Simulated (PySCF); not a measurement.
# CCSD(T)/STO-3G run of [HSO2]− (SMILES O=[SH][O-])

What is the energy change on altering one bond length of [HSO2]− at CCSD(T)/STO-3G? The job is set up through a Python script.

Program for the calculation: PySCF 2.14.0.

## (1) Starting point

[HSO2]−: 4 atoms, total charge -1, spin state singlet. As SMILES, `O=[SH][O-]`. Geometry: relaxed at GFN2-xTB.

Bond lengths: O1–S2 1.485 Å, S2–O3 1.486 Å, S2–H4 1.617 Å. Angles: O1–S2–O3 112.7°, O1–S2–H4 101.0°, O3–S2–H4 101.0°.

## (2) A single-point energy at CCSD(T)/STO-3G

File input.py:

```python
from pyscf import gto, scf, cc

mol = gto.M(
    atom='O -1.198220 0.078790 0.730410; S -0.199070 -0.294820 -0.302710; O 1.007500 -0.941190 0.274450; H 0.389790 1.157220 -0.702150',
    max_memory=1860,
    charge=-1,
    verbose=3,
    basis='sto-3g',
    spin=0,
)

mf = scf.RHF(mol)
mf.conv_tol = 1e-10
mf.kernel()
if not mf.converged:
    mf = mf.newton().run(mf.mo_coeff, mf.mo_occ)

mycc = cc.CCSD(mf, frozen=7)
mycc.kernel()
e_t = mycc.ccsd_t()
e_final = mycc.e_tot + e_t
print('E(%s) = %.9f' % ('CCSD(T)', e_final))
```

Launch:

```console
OMP_NUM_THREADS=1 python input.py
```

The log of the run:

```text
converged SCF energy = -540.978714130326
E(CCSD) = -541.1091689183245  E_corr = -0.1304547879980211
CCSD(T) correction = -0.0101852722954108
E(CCSD(T)) = -541.119354191
```

Wall time 0.52 s (1 thread of Arm Neoverse V2, shared host); peak memory 0.1 GiB.

## (3) The distorted shape, same level

File calc.py:

```python
from pyscf import gto, scf, cc

system = gto.M(
    atom='O -1.439531 0.208062 0.614979; S -0.440381 -0.165548 -0.418141; O 1.007500 -0.941190 0.274450; H 0.148479 1.286492 -0.817581',
    max_memory=1860,
    charge=-1,
    basis='sto-3g',
    verbose=3,
    spin=0,
)

hf = scf.RHF(system)
hf.conv_tol = 1e-10
hf.kernel()
if not hf.converged:
    hf = hf.newton().run(hf.mo_coeff, hf.mo_occ)

mycc = cc.CCSD(hf, frozen=7)
mycc.kernel()
e_t = mycc.ccsd_t()
e_final = mycc.e_tot + e_t
print('E(%s) = %.9f' % ('CCSD(T)', e_final))
```

Launch:

```console
OMP_NUM_THREADS=1 python calc.py
```

The log of the run:

```text
converged SCF energy = -541.010587903618
E(CCSD) = -541.1421825453206  E_corr = -0.131594641702723
CCSD(T) correction = -0.0086896921087816
E(CCSD(T)) = -541.150872237
```

Run time: 0.58 s. Hardware: 1 thread of Arm Neoverse V2, shared host; peak memory 0.1 GiB.

## (4) Summary of results

Level: CCSD(T)/STO-3G, 7 core orbitals frozen.

| quantity | value |
| --- | --- |
| first shape: total energy | -541.11935 Eh |
| first shape: HOMO energy (Hartree–Fock orbitals) | 2.73 eV |
| first shape: LUMO energy (Hartree–Fock orbitals) | 16.72 eV |
| first shape: HOMO–LUMO gap (to an unbound level, set by the basis) | 13.99 eV |
| first shape: correlation energy (7 core orbitals frozen) | -140.6 mEh |
| first shape: (T) correction | -10.19 mEh |
| first shape: T1 diagnostic | 0.029 |
| distorted shape: total energy | -541.15087 Eh |
| distorted shape: HOMO energy (Hartree–Fock orbitals) | 2.42 eV |
| distorted shape: LUMO energy (Hartree–Fock orbitals) | 16.22 eV |
| distorted shape: HOMO–LUMO gap (to an unbound level, set by the basis) | 13.80 eV |
| distorted shape: correlation energy (7 core orbitals frozen) | -140.3 mEh |
| distorted shape: (T) correction | -8.69 mEh |
| distorted shape: T1 diagnostic | 0.036 |
| energy change with the S2–O3 bond stretched from 1.486 to 1.783 Å | -0.858 eV |

**Reading.** With the S2–O3 bond stretched from 1.486 to 1.783 Å the energy falls by 0.86 eV (82.8 kJ/mol). The first shape isn't relaxed at this level, so the change isn't measured from a minimum. The minimal basis adds a large error of its own. The T1 diagnostic (first shape) of 0.029 is above the customary mark for such species, so a single reference may not serve. The triples (first shape) make up 7.2 % of the correlation energy. The HOMO (first shape) lies at positive energy, 2.73 eV: the electron is unbound at this level or held by a compact basis; values depend on the basis. The T1 diagnostic (distorted shape) of 0.036 is above the customary mark for such species, so a single reference may not serve. The triples (distorted shape) make up 6.2 % of the correlation energy.
